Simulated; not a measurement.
System: hematite (α-Fe2O3). Method: LDA (plane waves, PAW).

Run with plane-wave cutoff 520 eV, 8×8×8 k mesh, Fermi–Dirac smearing 0.01 eV, spin-polarised with opposed moments (started at 5 μB per Fe, they fell to about 1.1 μB, a low-spin state), scalar-relativistic PAW data made under PBE.

Energies at three volumes about the minimum:

```json
[
 {"V (Å³/atom)": "8.034", "E − E_lowest (meV/atom)": "2.99"},
 {"V (Å³/atom)": "8.198", "E − E_lowest (meV/atom)": "0.00"},
 {"V (Å³/atom)": "8.362", "E − E_lowest (meV/atom)": "2.73"}
]
```

### Question
Fit a parabola by hand: where is the minimum, and what is the bulk modulus?

### Answer
Slopes: (0.00 − 2.99)/(8.198 − 8.034) = -18.232 and (2.73 − 0.00)/(8.362 − 8.198) = 16.646 meV/Å³. Curvature E″ = 2 × (16.646 − (-18.232))/(8.362 − 8.034) = 212.671 meV/Å⁶. From the middle of the first interval, the slope vanishes at V0 = 8.1160 − (-18.232)/212.671 = 8.202 Å³/atom. B = V0 E″ = 8.202 × 212.671 meV/Å³ × 0.1602 GPa per meV/Å³ = 279 GPa. The full Birch–Murnaghan fit to all volumes gives V0 = 8.198 Å³/atom and B0 = 279 GPa.

Shape and atoms are relaxed at each volume.

Measured, for comparison: bulk modulus 204 GPa (300 K, copied from a table, unchecked, no zero-point or thermal correction, sources range from 204 to 231; as tabulated in BurnMan's mineral tables); equilibrium volume per atom 10.06 Å³/atom (300 K, copied from a table, unchecked, no zero-point or thermal correction; as tabulated in BurnMan's mineral tables). Computed less measured: bulk modulus not scored (unchecked), equilibrium volume per atom not scored (unchecked).

Note: the computed volume and bulk modulus belong to the low-spin state that this run reached, which has no gap. Real hematite at ambient pressure is a high-spin antiferromagnet with a gap, so the comparison with measurement is between different spin states. No high-spin solution was compared here.

The program is a first-principles code.
